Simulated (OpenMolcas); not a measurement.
# A workflow on PH2 (SMILES [PH2])

We compute a series of 9 runs (ROHF/3-21G, CASSCF(7,6)/3-21G, CASPT2(7,6)/3-21G, CASPT2[IPEA 0](7,6)/3-21G, SC-NEVPT2(7,6)/3-21G, PC-NEVPT2(7,6)/3-21G, MC-PDFT[tPBE](7,6)/3-21G, MRCI(7,6)/3-21G, and more) of PH2. 

Program for the calculation: OpenMolcas 26.06.

**1. The system as given**

PH2: 3 atoms, total charge 0, spin state doublet. SMILES: `[PH2]`. The P1–H2 distance was set to 2.136 Å, away from the relaxed value. At this shape a bond of the SMILES string is far longer than usual.

Bond lengths: P1–H3 1.424 Å. A long bond or contact: P1–H2 2.136 Å.

**2. A single-point energy at ROHF/3-21G (run 1)**

step1.inp

```
* H2P Hartree-Fock
>>> EXPORT MOLCAS_PRINT=2

&GATEWAY
  BasLib
  $CurrDir
  Coord
  3
  angstrom
  P        0.731277      -0.989808       0.298940
  H        0.114640       1.051490       0.176750
  H       -0.434823      -1.422558      -0.394240
  Basis
  3-21G
  Group
  NoSym

&SEWARD

&SCF
  UHF
  Spin
  2
  PrOrbitals
  1 1

&RASSCF
  FileOrb
  $Project.UnaOrb
  Spin
  2
  Nactel
  1 0 0
  Inactive
  8
  Ras2
  1
  OutOrbitals
  Canonical
  OrbListing
  Nothing
```

The basis set 3-21G is read from a file made from the Basis Set Exchange's data (not shown).

Started as:

```console
$ export MOLCAS_MEM=1860
$ pymolcas step1.inp > step1.log
```

The program printed:

```text
--- Start Module: gateway ---
[...]
--- Stop Module: gateway /rc=_RC_ALL_IS_WELL_ ---
[...]
      Basis functions           17
[...]
--- Start Module: scf ---
[...]
       Convergence after  36 Iterations
[...]
::    Total SCF energy                               -340.0488183403
[...]
      Total spin, S                                     0.6924544007
[...]
--- Stop Module: scf /rc=_RC_ALL_IS_WELL_ ---
[...]
--- Start Module: rasscf ---
[...]
      Number of active orbitals                  1
[...]
      Spin quantum number                      0.5
[...]
      Active orbitals                            1
[...]
      Number of CSFs                             1
[...]
      Number of root(s) required                 1
[...]
      Convergence after 10 iterations
[...]
      printout of CI-coefficients larger than  0.05 for root  1
      energy=    -340.045236
      conf/sym  1     Coeff  Weight
             1  u   1.00000 1.00000
      Natural orbitals and occupation numbers for root  1
      sym 1:   1.000000
      ************************************************************************************************************************
      *                                                    Final results                                                     *
[...]
::    RASSCF root number  1 Total energy:   -340.04523563
[...]
      Total electronic charge=   17.000000
      Total            charge=   -0.000000
[...]
      Dipole Moment (debye):
      Origin of the operator (angstrom)=    0.6768   -0.9407    0.2740
                   X= -5.9766E-01               Y= -5.7143E-01               Z= -3.9291E-01           Total=  9.1548E-01
      Quadrupole Moment (debye*angstrom):
[...]
--- Stop Module: rasscf /rc=_RC_ALL_IS_WELL_ ---
[...]
```

It took 5.1 s on 1 thread of AMD EPYC 7R43 (Zen 3), shared host; peak memory 0.37 GiB.

**3. A single-point energy at CASSCF(7,6)/3-21G (run 2)**

step2.input

```
&GATEWAY
  BasLib
  $CurrDir
  Coord
  3
  angstrom
  P        0.731277      -0.989808       0.298940
  H        0.114640       1.051490       0.176750
  H       -0.434823      -1.422558      -0.394240
  Basis
  3-21G
  Group
  NoSym

&SEWARD

&RASSCF
  FileOrb
  $CurrDir/step1.RasOrb
  Spin
  2
  Nactel
  7 0 0
  Inactive
  5
  Ras2
  6
  OrbListing
  Nothing
```

The basis set 3-21G is read from a file made from the Basis Set Exchange's data (not shown).

Started as:

```console
$ export MOLCAS_MEM=1860
$ pymolcas step2.input > step2.log
```

The program printed:

```text
--- Start Module: gateway ---
[...]
--- Stop Module: gateway /rc=_RC_ALL_IS_WELL_ ---
--- Start Module: seward ---
[...]
      Basis functions           17
--- Stop Module: seward /rc=_RC_ALL_IS_WELL_ ---
[...]
--- Start Module: rasscf ---
[...]
      Number of active orbitals                  6
[...]
      Spin quantum number                      0.5
[...]
      Active orbitals                            6
[...]
      Number of CSFs                           210
[...]
      Number of root(s) required                 1
[...]
      Convergence after 10 iterations
[...]
      printout of CI-coefficients larger than  0.05 for root  1
      energy=    -340.112757
      conf/sym  111111     Coeff  Weight
             1  222u00  -0.93873 0.88122
             5  22udu0   0.11384 0.01296
             6  22uud0   0.06540 0.00428
            32  220u20  -0.28460 0.08100
            61  202u02  -0.11525 0.01328
      Natural orbitals and occupation numbers for root  1
      sym 1:   1.995160   1.967892   1.815717   1.000000   0.186390   0.034841
      ************************************************************************************************************************
      *                                                    Final results                                                     *
[...]
::    RASSCF root number  1 Total energy:   -340.11275744
[...]
      Total electronic charge=   17.000000
      Total            charge=   -0.000000
[...]
      Dipole Moment (debye):
      Origin of the operator (angstrom)=    0.6768   -0.9407    0.2740
                   X= -6.9551E-01               Y= -3.1466E-01               Z= -4.1953E-01           Total=  8.7106E-01
      Quadrupole Moment (debye*angstrom):
[...]
--- Stop Module: rasscf /rc=_RC_ALL_IS_WELL_ ---
[...]
```

Run time: 3.6 s. Hardware: 1 thread of AMD EPYC 7R43 (Zen 3), shared host; peak memory 0.37 GiB.

Runs 3 to 6 aren't shown in full; the table further down has their settings and results.

**4. A single-point energy at MC-PDFT[tPBE](7,6)/3-21G (run 7)**

step7.inp

```
&gateway
baslib = $CurrDir
coord
3
angstrom
P        0.731277      -0.989808       0.298940
H        0.114640       1.051490       0.176750
H       -0.434823      -1.422558      -0.394240
basis = 3-21G
group = NoSym
&seward
&rasscf
fileorb = $CurrDir/step2.RasOrb
spin = 2
nactel = 7 0 0
inactive = 5
ras2 = 6
orblisting = Nothing
&mcpdft
ksdft = T:PBE
```

The basis set 3-21G is read from a file made from the Basis Set Exchange's data (not shown).

Started as:

```console
$ export MOLCAS_MEM=1860
$ pymolcas step7.inp > step7.log
```

The program printed:

```text
--- Start Module: gateway ---
[...]
--- Stop Module: gateway /rc=_RC_ALL_IS_WELL_ ---
[...]
      Basis functions           17
[...]
--- Start Module: rasscf ---
[...]
      Number of active orbitals                  6
[...]
      Spin quantum number                      0.5
[...]
      Active orbitals                            6
[...]
      Number of CSFs                           210
[...]
      Number of root(s) required                 1
[...]
      Convergence after  4 iterations
[...]
      printout of CI-coefficients larger than  0.05 for root  1
      energy=    -340.112757
      conf/sym  111111     Coeff  Weight
             1  222u00  -0.93873 0.88122
             5  22udu0   0.11384 0.01296
             6  22uud0   0.06540 0.00428
            32  220u20  -0.28460 0.08100
            61  202u02  -0.11525 0.01328
      Natural orbitals and occupation numbers for root  1
      sym 1:   1.995160   1.967890   1.815716   1.000000   0.186390   0.034843
      ************************************************************************************************************************
      *                                                    Final results                                                     *
[...]
::    RASSCF root number  1 Total energy:   -340.11275744
[...]
      Total electronic charge=   17.000000
      Total            charge=   -0.000000
[...]
      Dipole Moment (debye):
      Origin of the operator (angstrom)=    0.6768   -0.9407    0.2740
                   X= -6.9559E-01               Y= -3.1460E-01               Z= -4.1957E-01           Total=  8.7112E-01
      Quadrupole Moment (debye*angstrom):
[...]
--- Stop Module: rasscf /rc=_RC_ALL_IS_WELL_ ---
[...]
--- Start Module: mcpdft ---
[...]
::    MCPDFT root number  1 Total energy:   -340.51151662
--- Stop Module: mcpdft /rc=_RC_ALL_IS_WELL_ ---
[...]
```

Wall time 3.6 s (1 thread of AMD EPYC 7R43 (Zen 3), shared host); peak memory 0.37 GiB.

Run 8 isn't shown in full; the table further down has it.

**5. The energy at MRACPF(7,6)/3-21G (run 9)**

step9.input

```
&GATEWAY
BASLIB=$CurrDir
COORD
3
angstrom
P        0.731277      -0.989808       0.298940
H        0.114640       1.051490       0.176750
H       -0.434823      -1.422558      -0.394240
BASIS=3-21G
GROUP=NoSym
&SEWARD
&RASSCF
FILEORB=$CurrDir/step2.RasOrb
SPIN=2
NACTEL=7 0 0
INACTIVE=5
RAS2=6
ORBLISTING=Nothing
&MOTRA
LUMORB
FROZEN=5
&GUGA
ELECTRONS=7
SPIN=2
INACTIVE=0
ACTIVE=6
CIALL=1
&MRCI
ACPF
```

The basis set 3-21G is read from a file made from the Basis Set Exchange's data (not shown).

Started as:

```console
$ export MOLCAS_MEM=1860
$ pymolcas step9.input > step9.log
```

The program printed:

```text
--- Start Module: gateway ---
[...]
      Basis functions           17
[...]
      Number of active orbitals                  6
[...]
      Spin quantum number                      0.5
[...]
      Active orbitals                            6
[...]
      Number of CSFs                           210
[...]
      Number of root(s) required                 1
[...]
      Convergence after  4 iterations
[...]
      printout of CI-coefficients larger than  0.05 for root  1
      energy=    -340.112757
      conf/sym  111111     Coeff  Weight
             1  222u00  -0.93873 0.88122
             5  22udu0   0.11384 0.01296
             6  22uud0   0.06540 0.00428
            32  220u20  -0.28460 0.08100
            61  202u02  -0.11525 0.01328
      Natural orbitals and occupation numbers for root  1
      sym 1:   1.995160   1.967890   1.815716   1.000000   0.186390   0.034843
      ************************************************************************************************************************
      *                                                    Final results                                                     *
[...]
::    RASSCF root number  1 Total energy:   -340.11275744
[...]
      Dipole Moment (debye):
      Origin of the operator (angstrom)=    0.6768   -0.9407    0.2740
                   X= -6.9559E-01               Y= -3.1460E-01               Z= -4.1957E-01           Total=  8.7112E-01
      Quadrupole Moment (debye*angstrom):
[...]
       USE THE DEFAULT ACPF G-VALUE GFAC=  0.28571428571428570
[...]
    MR ACPF CALCULATION.
[...]
            REFERENCE CI ENERGY:  -340.11275744
[...]
        ACPF CORRELATION ENERGY:    -0.02545979
                    ACPF ENERGY:  -340.13821723
[...]
      Total electronic charge=   17.000000
      Total            charge=   -0.000000
[...]
  ACPF State   1     Total energy:   -340.13821723
[...]
```

It took 3.9 s on 1 thread of AMD EPYC 7R43 (Zen 3), shared host; peak memory 0.37 GiB.

**6. All runs side by side**

```csv
run,level,active rule,inactive,energy (Eh),dipole moment (D) of the reference,wall time
1,ROHF/3-21G,–,–,-340.045236,0.92,5.1 s
2,"CASSCF(7,6)/3-21G",full valence,5,-340.112757,0.87,3.6 s
3,"CASPT2(7,6)/3-21G",full valence,5,-340.133081,0.87,3 s
4,"CASPT2[IPEA 0](7,6)/3-21G",full valence,5,-340.133889,0.87,3.3 s
5,"SC-NEVPT2(7,6)/3-21G",full valence,5,-340.131485,0.87,3.3 s
6,"PC-NEVPT2(7,6)/3-21G",full valence,5,-340.131824,0.87,3.3 s
7,"MC-PDFT[tPBE](7,6)/3-21G",full valence,5,-340.511517,0.87,3.6 s
8,"MRCI(7,6)/3-21G",full valence,5,-340.137949,0.87,3.9 s
9,"MRACPF(7,6)/3-21G",full valence,5,-340.138217,0.87,3.9 s
```

**7. What came out**

| quantity | value |
| --- | --- |
| run 9, MRACPF(7,6)/3-21G: total energy | -340.13822 Eh |
| run 9, MRACPF(7,6)/3-21G: dipole moment (CASSCF density) | 0.87 D |

In words: Below the ROHF energy at the same shape and in the same basis (3-21G): CASSCF(7,6) -67.5 mEh; CASPT2(7,6) -87.8 mEh; CASPT2[IPEA 0](7,6) -88.7 mEh; SC-NEVPT2(7,6) -86.2 mEh; PC-NEVPT2(7,6) -86.6 mEh; MRCI(7,6) -92.7 mEh. Active-space methods hold only the correlation inside their space unless a perturbation or CI step follows. All runs together took 33 s, the longest 5.1 s.
